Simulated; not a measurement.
Pulling on the Si1–O2 bond in SiO (multiplicity 1 held). Energies count from the point at 1.513 Å.


Signs of static correlation in cc-pV(T+d)Z, with CASSCF(10,8), from runs.

```
R (Å)  T1 of restricted CCSD  ⟨S²⟩ of UHF  largest double amplitude of restricted CCSD  weight of the CASSCF reference in MRCISD               CASSCF natural occupations
-----  ---------------------  -----------  -------------------------------------------  ----------------------------------------  ---------------------------------------
1.211                  0.016        0.000                                        0.079                                     0.937  2.00 2.00 1.99 1.97 1.97 0.03 0.03 0.01
1.362                  0.020        0.000                                        0.077                                     0.936  2.00 2.00 1.98 1.96 1.96 0.04 0.04 0.02
1.513                  0.027        0.000                                        0.070                                     0.935  2.00 2.00 1.98 1.95 1.95 0.05 0.05 0.03
1.664                  0.036        0.000                                        0.069                                     0.933  2.00 2.00 1.97 1.94 1.94 0.06 0.06 0.04
1.816                  0.050        0.806                                        0.083                                     0.932  2.00 1.99 1.95 1.92 1.92 0.08 0.08 0.05
2.043                  0.084        0.967                                        0.104                                     0.930  2.00 1.99 1.93 1.89 1.89 0.11 0.11 0.08
2.270                  0.173        1.228                                        0.132                                     0.928  2.00 1.98 1.89 1.84 1.84 0.17 0.17 0.12
2.648                  0.145        1.992                                        0.182                                     0.925  2.00 1.97 1.78 1.68 1.68 0.33 0.33 0.23
3.026                      ?        2.016                                            ?                                     0.923  2.00 1.97 1.61 1.50 1.50 0.51 0.51 0.40
3.480                  0.052        2.022                                        0.187                                     0.926  2.00 2.00 1.96 1.06 1.05 0.95 0.94 0.04
4.086                  0.027        2.023                                        0.256                                     0.926  2.00 2.00 1.96 1.02 1.02 0.98 0.98 0.04
4.842                  0.012        2.022                                        0.292                                     0.926  2.00 2.00 1.96 1.00 1.00 1.00 1.00 0.04
6.053                  0.011        2.022                                        0.302                                     0.926  2.00 2.00 1.96 1.00 1.00 1.00 1.00 0.04
```

Q: What belongs in the gaps?

A: 
- 3.026, T1 of restricted CCSD: 0.083
- 3.026, largest double amplitude of restricted CCSD: 0.154

Doubts at one or more of the structures used: a restricted determinant that unrestricted orbitals would lower (R-CCSD(T)/cc-pV(T+d)Z); T1 above 0.05 (R-CCSD(T)/cc-pV(T+d)Z, U-CCSD(T)/cc-pV(T+d)Z); a spin-contaminated determinant (U-CCSD(T)/cc-pV(T+d)Z); the program's own flag: large difference (U-CCSD(T)/cc-pV(T+d)Z).
